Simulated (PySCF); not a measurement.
A species of formula C3H3F3 has this rotational fingerprint, computed with PySCF, PBE0-D3(BJ)/def2-SVP geometry optimisation, gas phase:

| Quantity | Value |
| --- | --- |
| Rotational constants | A = 5858, B = 3058, C = 2646 MHz |
| Dipole components | \|μa\| = 0.29 D, \|μb\| = 1.91 D, \|μc\| = 0.68 D |
| Inertial defect | -60.53 u·Å² |
| κ | -0.74 |

Task: Which structure is it? (One computed conformer of each.)
A. `C1(F)(F)C[C@@H]1F`
B. `[F:1]/[CH:2]=[C:3](/[F:4])[CH2:5][F:6]` with C2–C3–C5–F6 115°
C. `CC(F)=C(F)F`
D. `[F:1]/[CH:2]=[C:3](\[F:4])[CH2:5][F:6]` with C2–C3–C5–F6 2°
E. `[F:1]/[CH:2]=[CH:3]/[CH:4]([F:5])[F:6]` with C2–C3–C4–F5 -122°
F. `C=CC(F)(F)F`

Result: A. It is F[C@H]1CC1(F)F, an asymmetric top, point group C1. The candidates at the same level (rigid rotor, commonest isotopes):

| SMILES | A (MHz) | B (MHz) | C (MHz) | μa (D) | μb (D) | μc (D) | Δ (u·Å²) | point group | rotor |
| --- | --- | --- | --- | --- | --- | --- | --- | --- | --- |
| F/C=C(\F)CF | 5736 | 2479 | 1750 | 1.47 | 0.34 | 0.05 | -3.22 | – | asymmetric top |
| F[C@H]1CC1(F)F | 5858 | 3058 | 2646 | 0.29 | 1.91 | 0.68 | -60.53 | C1 | asymmetric top |
| F/C=C(/F)CF | 4917 | 2676 | 1861 | 1.20 | 0.23 | 1.19 | -20.06 | C1 | asymmetric top |
| CC(F)=C(F)F | 5183 | 3213 | 2008 | 0.95 | 1.51 | 0.00 | -3.19 | Cs | asymmetric top |
| F/C=C/C(F)F | 8542 | 1881 | 1630 | 0.36 | 0.07 | 1.30 | -17.68 | C1 | near-prolate asymmetric top |
| C=CC(F)(F)F | 5476 | 2958 | 2883 | 2.14 | 0.64 | 0.01 | -87.89 | near Cs | – |

`F/C=C(\F)CF` has C 34 % too low; `CC(F)=C(F)F` has C 24 % too low; `F/C=C(/F)CF` has C 30 % too low; `F/C=C/C(F)F` has A 46 % too high; `C=CC(F)(F)F` has C 9 % too high. No structure here is proved a minimum.

Cost: 6 timed runs behind this (PBE0-D3(BJ)/def2-SVP geometry optimisation; inputs of 9 atoms) took 22 to 56 s of wall time each (median 27 s), on one thread of various Arm Neoverse processors (where recorded). Some hosts were shared, so the times are rough.
